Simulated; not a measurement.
**Worked example: C4H10 + C2H2S → C3H8S + C3H4**

Species: C4H10 `CC(C)C`, singlet; C2H2S (ethynethiol) `C#CS`, singlet; C3H8S `CC(C)S`, singlet; C3H4 (propyne) `C#CC`, singlet. The partners trade CH3 for SH; both sit on C, so the bond types are kept.

Shapes, held fixed at every level: PBE0-D4/def2-TZVP. Flexible molecules stand in one conformer, not always the lowest. Programs: an electronic-structure code. The zero-point and thermal change to 298 K, harmonic and unscaled (PBE0-D4/def2-TZVP), is +0.1 kJ/mol.

At CCSD(T)/CBS estimate; 1 Eh = 2625.50 kJ/mol:

| species | energy (Eh) |
| --- | --- |
| C4H10 | -158.243972 |
| C2H2S | -475.000195 |
| C3H8S | -516.754828 |
| C3H4 | -116.496267 |

Question: Work out ΔH(298 K) of the reaction at this level.

Answer: 
1. Products less reactants: (-516.754828) + (-116.496267) − [(-158.243972) + (-475.000195)] = -0.006928 Eh = -18.2 kJ/mol.
2. With the thermal change: -18.2 + (+0.1) = -18.1 kJ/mol.

Other levels give -21.9 (HF/def2-TZVPP) to -14.3 kJ/mol (r2SCAN-D4/def2-TZVPP). No measured value is set beside it here. The CBS estimate extrapolates MP2 from def2-TZVPP and def2-QZVPP and adds CCSD(T) − MP2 in the triple-zeta set, cores frozen.

Cost: 24 of the runs behind this (inputs of 5 to 14 atoms) needed 0.8 to 93 s of wall time each (median 2.8 s), on 2 to 4 threads of Arm Neoverse V1 or Intel Xeon 6975P-C (where recorded). Some hosts were shared with other jobs. The program was a development build.
